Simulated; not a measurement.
# triplet [NO2]+: levels of theory compared

Aim: a comparison of 4 runs (UHF/STO-3G, UB2PLYP/STO-3G, UBHLYP/STO-3G, UMP2/STO-3G) of triplet [NO2]+. 

Program for the calculation: unnamed code.

9 further runs of the same task are left out: 8 that didn't finish, 1 set aside as unsound or not needed.

## (1) Starting point

The species is [NO2]+ (3 atoms), meant as a triplet with charge +1. As SMILES of the parent species, `O=[N+]=O`. Geometry: relaxed at GFN2-xTB. That shape belongs to the parent species and isn't relaxed for this state.

Bond lengths: O1–N2 1.091 Å, N2–O3 1.091 Å. Angles: O1–N2–O3 180.0°.

## (2) The energy at UHF/STO-3G (run 1)

File input.yaml:

```yaml
crystal:
  periodic: [false, false, false]
  atoms:
    - {symbol: O, position_ang: [-0.563200, 0.911190, -0.206000]}
    - {symbol: "N", position_ang: [-0.000010, -0.000010, -0.000000]}
    - {symbol: O, position_ang: [0.563210, -0.911180, 0.206000]}
basis:
  gaussian: {orbitals: STO-3G}
total_charge: 1
magnetization: {spin_polarized: true, initial_magnetization: 2}
hamiltonian: {xc: hf}
accuracy: high
```

Run with:

```bash
$ dft run input.yaml --threads 1 --pin off --max-ram 2610MiB --events-out events.jsonl --progress --plain --runs-dir runs
```

The log of the run:

```text
Warning: RAYON_NUM_THREADS=1 ignored (pool sized by the plan → 1); use --threads N
[... 50 lines left out ...]
Total energy: -5463.35073477 eV, -200.7744363107 hartree
```

It took 3.3 s on 1 thread of Arm Neoverse V2, shared host.

## (3) A single-point energy at UB2PLYP/STO-3G (run 2)

File molecule.yaml:

```yaml
crystal:
  periodic: [false, false, false]
  atoms:
    - {symbol: O, position_ang: [-0.563200, 0.911190, -0.206000]}
    - {symbol: N, position_ang: [-0.000010, -0.000010, -0.000000]}
    - {symbol: O, position_ang: [0.563210, -0.911180, 0.206000]}
basis:
  gaussian: {orbitals: STO-3G}
total_charge: 1
magnetization: {spin_polarized: true, initial_magnetization: 2}
hamiltonian: {xc: {name: B2PLYP}}
correlation: {frozen_orbitals: {"N": 1, O: 1}}
accuracy: high
```

Run with:

```bash
$ dft run molecule.yaml --threads 1 --pin off --max-ram 2610MiB --events-out events.jsonl --progress --plain --runs-dir runs
```

The log of the run, cut to the lines that bear on the results:

```text
Warning: RAYON_NUM_THREADS=1 ignored (pool sized by the plan → 1); use --threads N
Functional definition: B2PLYP
  name "B2PLYP"
[...]
251 factors; integrals over basis functions are off by at most 3.3e-8 eV
[...]
mean field -5479.23971388 eV, -201.3583455229 hartree, gradient 1.5e-10 eV, S^2 2.002184; 10 other end points of the search recorded, 0 dependent functions left out
3 core orbitals not correlated: weight in the atoms' cores, before any rotation towards them, 1.000 or more for the frozen orbitals, at most 0.000 for the correlated occupied ones
reference -5479.23972342 eV, -201.3583458735 hartree; 9, 7 occupied and 3, 5 virtual orbitals, 251 factors
second order -4.94239086 eV of doubles, -0.00000000 eV of singles
Total energy: -5480.57416895 eV, -201.4073858424 hartree
```

Wall time 46 s (1 thread of Arm Neoverse V2, shared host); peak memory 0.11 GiB.

Run 3 isn't shown in full; the table further down has it.

## (4) The energy at UMP2/STO-3G (run 4)

File in.yaml:

```yaml
crystal:
  periodic: [false, false, false]
  atoms:
    - {symbol: O, position_ang: [-0.563200, 0.911190, -0.206000]}
    - {symbol: N, position_ang: [-0.000010, -0.000010, -0.000000]}
    - {symbol: O, position_ang: [0.563210, -0.911180, 0.206000]}
basis:
  gaussian:
    orbitals: STO-3G
total_charge: 1
magnetization:
  spin_polarized: true
  initial_magnetization: 2
correlation:
  method: mp2
  frozen_orbitals: {"N": 1, O: 1}
accuracy: high
```

Run with:

```bash
$ dft run in.yaml --threads 1 --pin off --max-ram 2610MiB --events-out events.jsonl --progress --plain --runs-dir runs
```

The log of the run, cut to the lines that bear on the results:

```text
Warning: RAYON_NUM_THREADS=1 ignored (pool sized by the plan → 1); use --threads N
Functional definition: HF
  name "HF"
[...]
251 factors; integrals over basis functions are off by at most 3.3e-8 eV
[...]
mean field -5463.35073477 eV, -200.7744363108 hartree, gradient 6.0e-8 eV, S^2 2.004732; 12 other end points of the search recorded, 0 dependent functions left out
3 core orbitals not correlated: weight in the atoms' cores, before any rotation towards them, 1.000 or more for the frozen orbitals, at most 0.000 for the correlated occupied ones
reference -5463.35073477 eV, -200.7744363108 hartree; 9, 7 occupied and 3, 5 virtual orbitals, 251 factors
second order -3.36169801 eV of doubles, -0.00000000 eV of singles
Total energy: -5466.71243278 eV, -200.8979764339 hartree
```

Run time: 0.62 s. Hardware: 1 thread of Arm Neoverse V2, shared host.

## (5) All runs side by side

| run | level | frozen core orbitals | energy (Eh) | ⟨S²⟩ | wall time |
| --- | --- | --- | --- | --- | --- |
| 1 | UHF/STO-3G | – | -200.774436 | 2.005 | 3.3 s |
| 2 | UB2PLYP/STO-3G | 3 | -201.407386 | 2.002 | 46 s |
| 3 | UBHLYP/STO-3G | – | -201.571808 | 2.002 | 39 s |
| 4 | UMP2/STO-3G | 3 | -200.897976 | 2.005 | 0.62 s |

## (6) What came out

```
                                          quantity          value
                               run 4: total energy  -200.89798 Eh
run 4: correlation energy (3 core orbitals frozen)     -123.5 mEh
          run 4: ⟨S²⟩ of the reference determinant          2.005
```

What this shows: Totals of different functionals can't be ranked against each other. In runs 1, 2, 3, 4 the basis is minimal, so the values are rough. All runs together took 89 s, the longest 46 s.
